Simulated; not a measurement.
Reactions of C$_{4}$H$_{5}$N, SMILES `C/C=C\C#N`.

Computed with an electronic-structure code on PBE0-D4/def2-TZVP structures; ΔE is electronic, products minus reactants. CCSD(T)/CBS is the MP2 limit (def2-TZVPP, def2-QZVPP) plus CCSD(T) − MP2 in def2-TZVPP, frozen cores. Small cases extrapolate CCSD(T) itself. Double bonds are as drawn, so ΔE can hold a change between cis and trans. Functionals use def2-TZVPP. No spin–orbit coupling; open shells (•) take unrestricted orbitals. Spin–orbit coupling would lower the free atoms: a little for C. Each species was taken in one conformer, which may not be the lowest.

```
                                  reaction  ωB97X-V (eV)  CCSD/CBS(def2) (eV)  r2SCAN-D4 (eV)  HF/CBS(def2) (eV)
`C/C=C\C#N` → `C=CC#N` + `[CH2]` (triplet)          4.83                 4.58            4.52               3.18
                  `C/C=C\C#N` → `CC=C=C=N`          1.71                 1.81            1.40               1.97
     `C/C=C\C#N` + CH₄ → `C/C=C\C` + `C#N`          0.54                 0.48            0.66               0.54
                     `C/C=C\C#N` → pyrrole         -0.62                -0.44           -0.68              -0.13
                 `C/C=C\C#N` → `C/C=C/C#N`          0.02                 0.02            0.02              -0.01
                   `C/C=C\C#N` → `C=NC#CC`          1.84                 1.88            1.73               1.93
                   `C/C=C\C#N` → `C=CCC#N`          0.17                 0.15            0.27               0.15
                 `C/C=C\C#N` → `C=CN1C=C1`          3.64                 3.75            3.68               4.13
                  `C/C=C\C#N` → `N#CC1CC1`          0.23                 0.36            0.35               0.44
            `C/C=C\C#N` → 4 C• + 5 H• + N•         45.99                44.90           46.08              33.14
```

Task: Give the CCSD(T)/CBS values in the same order. (An estimate is asked.)

Result: Computed: 4.70, 1.74, 0.50, -0.48, 0.02, 1.86, 0.17, 3.70, 0.39, 45.85 eV.

Largest T1 diagnostic: 0.015, for `CC=C=C=N`.

Extrapolated directly: `C/C=C\C#N` → `C/C=C/C#N`; `C/C=C\C#N` → `N#CC1CC1`; `C/C=C\C#N` → 4 C• + 5 H• + N•.

Wall times of runs on species here (3 to 12 atoms): PBE0-D4/def2-TZVPP single point (13 runs), 0.25 to 7.5 s each; wB97X-V/def2-TZVPP single point (13 runs), 0.75 to 17 s each; MP2/def2-QZVPP single point (7 runs), 6 to 59 s each; PBE0-D4/def2-TZVP vibrational analysis (12 runs), 1.7 s to 6.1 min each. They ran on 2 to 4 threads of various AMD EPYC, Arm Neoverse and Intel Xeon processors (where recorded). Some hosts were shared with other jobs. The program was a development build.
